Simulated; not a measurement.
What a trial cell of TaGa relaxes into

Computed with an electronic-structure code, DFT PBE, scalar-relativistic, plane waves, PAW. Cutoff 420 eV, Γ-centred k mesh, Gaussian smearing, no spin polarisation in the final step.

The start puts TaGa on the zinc blende structure type (F-43m, No. 216), with Ta in place of Zn, Ga in place of S, at a guessed volume.

```xyz
2
Lattice="0.0000 2.6745 2.6745 2.6745 0.0000 2.6745 2.6745 2.6745 0.0000" Properties=species:S:1:pos:R:3 pbc="T T T"
Ta    0.0000    0.0000    0.0000
Ga    4.0117    4.0117    4.0117
```

Cell and atoms relax at zero pressure; the relaxation can't lower the symmetry of the start. After a coarse first stage the cell is made exact in the group found at 0.06 Å.

Energies over the elements count from the elements' standard structures at the same level, with no empirical corrections.

(1) What does it relax into?

(2) What are its volume, energy, density and gap?

Results:

(1) It keeps F-43m (No. 216). The result has the zinc blende structure. Conventional cell: a = 5.849 Å. Ta has 4 Ga at 2.53 Å; Ga is coordinated by 4 Ta at 2.53 Å.

Space group F-43m (No. 216). a = 5.849 Å, b = 5.849 Å, c = 5.849 Å, α = 90.00°, β = 90.00°, γ = 90.00°
| atom | site | symmetry | x | y | z |
| --- | --- | --- | --- | --- | --- |
| Ta | 4a | -43m | 0.0000 | 0.0000 | 0.0000 |
| Ga | 4c | -43m | 0.2500 | 0.2500 | 0.2500 |

(2) The volume per atom is 25.01 Å³, the density is 8.32 g/cm³ and the energy over the elements is 1.54 eV/atom. The gap on the 12×12×12 mesh is 0 eV (a metal).

The final run used a 12×12×12 mesh on its 2-atom cell and 0.10 eV smearing. The k mesh leaves about 4 meV/atom of noise in metals. Spin–orbit coupling is left out. A structure relaxed within its symmetry needn't be a true minimum.

Time and hardware: 5 timed runs behind this needed 1.5 to 28 s of wall time each (median 11 s), on one thread (processor not recorded). Of these: PBE single point, 1.5 s; PBE cell relaxation (2 runs), 11 to 27 s each. This isn't a like-for-like benchmark. The program was a development build.
